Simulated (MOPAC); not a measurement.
**PM6-D3 run of C3H7FO (SMILES CC(O)CF)**

What is the adiabatic ionisation energy of C3H7FO at PM6-D3? 

The calculation is run with MOPAC 23.2.5.

3 further runs of the same task are left out: 2 that didn't finish, 1 set aside as unsound or not needed.

**1. The structure to begin with**

The species is C3H7FO (12 atoms), meant as a singlet with charge 0. As SMILES, `CC(O)CF`. All atoms were displaced at random from a relaxed shape. The run starts from this shape.

Bond lengths: C1–C2 1.529 Å, C2–O3 1.420 Å, C2–C4 1.502 Å, C4–F5 1.386 Å, C1–H6 1.086 Å, C1–H7 1.092 Å, C1–H8 1.115 Å, C2–H9 1.085 Å, O3–H10 0.979 Å, C4–H11 1.102 Å, C4–H12 1.071 Å. Some angles: C1–C2–O3 110.7°, C1–C2–C4 113.4°, O3–C2–C4 109.8°, C2–C4–F5 110.4°, C1–C2–H9 108.9°, O3–C2–H9 106.5°, C4–C2–H9 107.2°, C2–C1–H6 110.4°, C2–C1–H7 111.9°, C2–C1–H8 110.4°.

**2. A structure relaxation at PM6-D3**

job.mop reads:

```
pm6-d3 cycles=300 gnorm=0.05 disp precise bonds threads=1 aux(precision=6)
C3H7FO charge 0
CC(O)CF
C     -0.852497 +1     1.012832 +1     0.207171 +1
C      0.201073 +1    -0.053877 +1     0.506912 +1
O      1.502395 +1     0.514404 +1     0.517409 +1
C      0.161053 +1    -1.214821 +1    -0.445214 +1
F      0.386460 +1    -0.782732 +1    -1.742576 +1
H     -0.761119 +1     1.841370 +1     0.903763 +1
H     -0.764958 +1     1.396834 +1    -0.811670 +1
H     -1.878212 +1     0.585509 +1     0.305161 +1
H      0.028544 +1    -0.449134 +1     1.502153 +1
H      1.708931 +1     0.818552 +1    -0.389852 +1
H     -0.832816 +1    -1.690740 +1    -0.432436 +1
H      0.928113 +1    -1.925496 +1    -0.211768 +1
```

Launch:

```sh
$ mopac job.mop
```

job.out:

```text
MOPAC v23.2.5
PM6-D3 CALCULATION RESULTS
[...]
 *  GNORM      - EXIT WHEN GRADIENT NORM DROPS BELOW 0.050
[...]
           Empirical Formula: C3 H7 O F  =    12 atoms
      MOLECULAR POINT GROUP   :   C1
[...]
 CYCLE:     1 TIME:   0.008 TIME LEFT:  2.00D  GRAD.:    61.127 HEAT: -109.8180
[...]
 CYCLE:    54 TIME:   0.000 TIME LEFT:  2.00D  GRAD.:     0.050 HEAT: -112.6334
[...]
     SCF FIELD WAS ACHIEVED
[...]
                              SUM =       -112.63342 KCAL/MOL = FINAL HEAT OF FORMATION
          TOTAL ENERGY            =      -1225.83442 EV
          ELECTRONIC ENERGY       =      -3885.48147 EV
          CORE-CORE REPULSION     =       2659.64706 EV
          COSMO AREA              =        112.43 SQUARE ANGSTROMS
          COSMO VOLUME            =         99.77 CUBIC ANGSTROMS
          GRADIENT NORM           =          0.04956          =       0.01431 PER ATOM
          IONIZATION POTENTIAL    =         10.753468 EV
          HOMO LUMO ENERGIES (EV) =        -10.753  2.504
          NO. OF FILLED LEVELS    =         16
          MOLECULAR WEIGHT        =         78.0861         POINT GROUP:  C1
[...]
                             CARTESIAN COORDINATES
   1    C       -0.835177878     1.022561408     0.173546355
   2    C        0.191334786    -0.048992747     0.513135067
   3    O        1.507745137     0.509159032     0.575204310
   4    C        0.182719106    -1.241087890    -0.463909381
   5    F        0.269143033    -0.799279684    -1.760292843
   6    H       -0.782901552     1.847268725     0.897054039
   7    H       -0.670165405     1.460556667    -0.818577422
   8    H       -1.856621682     0.626815608     0.186761489
   9    H        0.055252356    -0.424780612     1.557940127
  10    H        1.755502828     0.925116986    -0.275284520
  11    H       -0.747877186    -1.832118391    -0.384758868
  12    H        1.062357814    -1.892995585    -0.292003144
[...]
              NET ATOMIC CHARGES AND DIPOLE CONTRIBUTIONS
  ATOM NO.   TYPE          CHARGE      No. of ELECS.   s-Pop       p-Pop
    1          C          -0.550696        4.5507     1.09405     3.45665
    2          C           0.201272        3.7987     1.09513     2.70360
    3          O          -0.558368        6.5584     1.81927     4.73909
    4          C          -0.174232        4.1742     1.14310     3.03113
    5          F          -0.181909        7.1819     1.97238     5.20953
    6          H           0.174227        0.8258     0.82577
    7          H           0.172448        0.8276     0.82755
    8          H           0.167601        0.8324     0.83240
    9          H           0.137353        0.8626     0.86265
   10          H           0.316480        0.6835     0.68352
   11          H           0.142486        0.8575     0.85751
   12          H           0.153337        0.8467     0.84666
 DIPOLE           X         Y         Z       TOTAL
 POINT-CHG.    -1.767    -0.642     0.775     2.033
 HYBRID         0.167     0.306    -0.629     0.720
 SUM           -1.600    -0.337     0.145     1.641
[...]
 * JOB ENDED NORMALLY *
[...]
```

Run time: 0.16 s. Hardware: 1 thread of Arm Neoverse V1, shared host.

Step by step:

| step | energy from the first frame kept (eV) | largest force (eV/Å) |
| --- | --- | --- |
| 0 | 0.0000 | 1.5341 |
| 3 | -0.0880 | 0.7936 |
| 6 | -0.1118 | 0.2399 |
| 9 | -0.1164 | 0.1142 |
| 12 | -0.1174 | 0.0960 |
| 15 | -0.1183 | 0.0575 |
| 18 | -0.1193 | 0.0372 |
| 21 | -0.1198 | 0.0237 |
| 24 | -0.1201 | 0.0199 |
| 27 | -0.1205 | 0.0234 |
| 30 | -0.1211 | 0.0472 |
| 33 | -0.1214 | 0.0217 |
| 36 | -0.1217 | 0.0138 |
| 39 | -0.1218 | 0.0089 |
| 42 | -0.1218 | 0.0063 |
| 45 | -0.1219 | 0.0127 |
| 48 | -0.1220 | 0.0206 |
| 51 | -0.1221 | 0.0025 |
| 53 | -0.1221 | 0.0009 |

After the run. Bond lengths: C1–C2 1.522 Å, C2–O3 1.431 Å, C2–C4 1.541 Å, C4–F5 1.372 Å, C1–H6 1.098 Å, C1–H7 1.097 Å, C1–H8 1.096 Å, C2–H9 1.119 Å, O3–H10 0.979 Å, C4–H11 1.105 Å, C4–H12 1.108 Å. Some angles: C1–C2–O3 110.8°, C1–C2–C4 113.5°, O3–C2–C4 109.5°, C2–C4–F5 110.5°, C1–C2–H9 111.3°, O3–C2–H9 101.7°, C4–C2–H9 109.4°, C2–C1–H6 110.5°, C2–C1–H7 112.4°, C2–C1–H8 111.8°.

**3. The doublet cation: a geometry optimisation at PM6-D3**

calc.mop reads:

```
PM6-D3 UHF DISP CYCLES=300 CHARGE=1 GNORM=0.05 DOUBLET AUX(PRECISION=6) T=10M THREADS=1
optimise of C3H7FO

C -0.835178 1 1.022561 1 0.173546 1
C 0.191335 1 -0.048993 1 0.513135 1
O 1.507745 1 0.509159 1 0.575204 1
C 0.182719 1 -1.241088 1 -0.463909 1
F 0.269143 1 -0.799280 1 -1.760293 1
H -0.782902 1 1.847269 1 0.897054 1
H -0.670165 1 1.460557 1 -0.818577 1
H -1.856622 1 0.626816 1 0.186761 1
H 0.055252 1 -0.424781 1 1.557940 1
H 1.755503 1 0.925117 1 -0.275285 1
H -0.747877 1 -1.832118 1 -0.384759 1
H 1.062358 1 -1.892996 1 -0.292003 1
```

Launch:

```sh
$ mopac calc.mop
```

calc.out (excerpt; [...] marks lines left out):

```text
MOPAC v23.2.5
PM6-D3 CALCULATION RESULTS
[...]
 *  GNORM      - EXIT WHEN GRADIENT NORM DROPS BELOW 0.050
[...]
           Empirical Formula: C3 H7 O F  =    12 atoms
      MOLECULAR POINT GROUP   :   C1
[...]
 CYCLE:     1 TIME:   0.008 TIME LEFT: 10.00M  GRAD.:    69.002 HEAT:  123.6062
[...]
 CYCLE:    79 TIME:   0.000 TIME LEFT: 10.00M  GRAD.:     0.040 HEAT:  116.1219
[...]
     SCF FIELD WAS ACHIEVED
[...]
                              SUM =        116.12191 KCAL/MOL = FINAL HEAT OF FORMATION
          TOTAL ENERGY            =      -1215.92434 EV
          ELECTRONIC ENERGY       =      -3887.29479 EV
          CORE-CORE REPULSION     =       2671.37045 EV
          COSMO AREA              =        112.75 SQUARE ANGSTROMS
          COSMO VOLUME            =        100.10 CUBIC ANGSTROMS
          GRADIENT NORM           =          0.04002          =       0.01155 PER ATOM
          IONIZATION POTENTIAL    =         17.491644 EV
          ALPHA SOMO LUMO (EV)    =        -17.492 -4.965
          BETA  SOMO LUMO (EV)    =        -18.130 -9.040
          NO. OF ALPHA ELECTRONS  =         16
          NO. OF BETA  ELECTRONS  =         15
          MOLECULAR WEIGHT        =         78.0861         POINT GROUP:  C1
[...]
                             CARTESIAN COORDINATES
[...]
              NET ATOMIC CHARGES AND DIPOLE CONTRIBUTIONS
  ATOM NO.   TYPE          CHARGE      No. of ELECS.   s-Pop       p-Pop
    1          C          -0.575335        4.5753     1.09291     3.48242
    2          C           0.037471        3.9625     1.15143     2.81110
    3          O           0.014912        5.9851     1.86353     4.12155
    4          C          -0.053134        4.0531     1.17302     2.88011
    5          F          -0.094481        7.0945     1.97197     5.12251
    6          H           0.220316        0.7797     0.77968
    7          H           0.216635        0.7834     0.78337
    8          H           0.231099        0.7689     0.76890
    9          H           0.246957        0.7530     0.75304
   10          H           0.351017        0.6490     0.64898
   11          H           0.211163        0.7888     0.78884
   12          H           0.193378        0.8066     0.80662
 DIPOLE           X         Y         Z       TOTAL
[...]
                    (S**2)  =    0.765572
[...]
 * JOB ENDED NORMALLY *
[...]
```

Run time: 0.3 s. Hardware: 1 thread of Arm Neoverse V1, shared host.

Steps, from the record of the run:

| step | energy from the first frame kept (eV) | largest force (eV/Å) |
| --- | --- | --- |
| 0 | 0.0000 | 1.8009 |
| 4 | -0.1181 | 0.6941 |
| 8 | -0.2444 | 0.6311 |
| 12 | -0.2951 | 0.1979 |
| 16 | -0.3084 | 0.0832 |
| 20 | -0.3138 | 0.0732 |
| 24 | -0.3173 | 0.0563 |
| 28 | -0.3193 | 0.0429 |
| 32 | -0.3210 | 0.0442 |
| 36 | -0.3229 | 0.0309 |
| 40 | -0.3235 | 0.0341 |
| 44 | -0.3237 | 0.0149 |
| 48 | -0.3237 | 0.0345 |
| 52 | -0.3238 | 0.0678 |
| 56 | -0.3243 | 0.0158 |
| 60 | -0.3243 | 0.0122 |
| 64 | -0.3241 | 0.0322 |
| 68 | -0.3243 | 0.0282 |
| 72 | -0.3245 | 0.0080 |
| 76 | -0.3245 | 0.0062 |
| 78 | -0.3245 | 0.0008 |

After the run. Bond lengths: C1–C2 1.489 Å, C2–O3 1.390 Å, C2–C4 1.626 Å, C4–F5 1.347 Å, C1–H6 1.108 Å, C1–H7 1.106 Å, C1–H8 1.111 Å, C2–H9 1.142 Å, O3–H10 1.049 Å, C4–H11 1.117 Å, C4–H12 1.111 Å. Some angles: C1–C2–O3 117.2°, C1–C2–C4 115.2°, O3–C2–C4 97.9°, C2–C4–F5 106.3°, C1–C2–H9 115.4°, O3–C2–H9 104.9°, C4–C2–H9 104.0°, C2–C1–H6 112.8°, C2–C1–H7 114.9°, C2–C1–H8 112.5°.

**4. Outcome**

Level: PM6-D3.

```
                                                               quantity            value
                                 run 1, PM6-D3: total energy at the end     -45.04858 Eh
                                           run 1, PM6-D3: dipole moment           1.64 D
                                             run 1, PM6-D3: HOMO energy        -10.75 eV
                                             run 1, PM6-D3: LUMO energy          2.50 eV
                                           run 1, PM6-D3: HOMO–LUMO gap         13.26 eV
                                       run 1, PM6-D3: dispersion energy    -10.41 kJ/mol
                                       run 1, PM6-D3: heat of formation  -112.6 kcal/mol
                                doublet cation: total energy at the end     -44.68440 Eh
                             doublet cation: HOMO energy (over α and β)        -17.49 eV
                             doublet cation: LUMO energy (over α and β)         -9.04 eV
                                      doublet cation: dispersion energy    -10.13 kJ/mol
                                      doublet cation: heat of formation   116.1 kcal/mol
                                                   doublet cation: ⟨S²⟩            0.766
adiabatic ionisation energy (to the doublet cation, no zero-point term)         9.920 eV
```

The adiabatic ionisation energy (to the doublet cation, no zero-point term) is 9.92 eV (957 kJ/mol). The optimisation (run 1, PM6-D3) took 53 steps and changed the energy by -0.122 eV. The optimisation (doublet cation) took 78 steps and changed the energy by -0.325 eV.
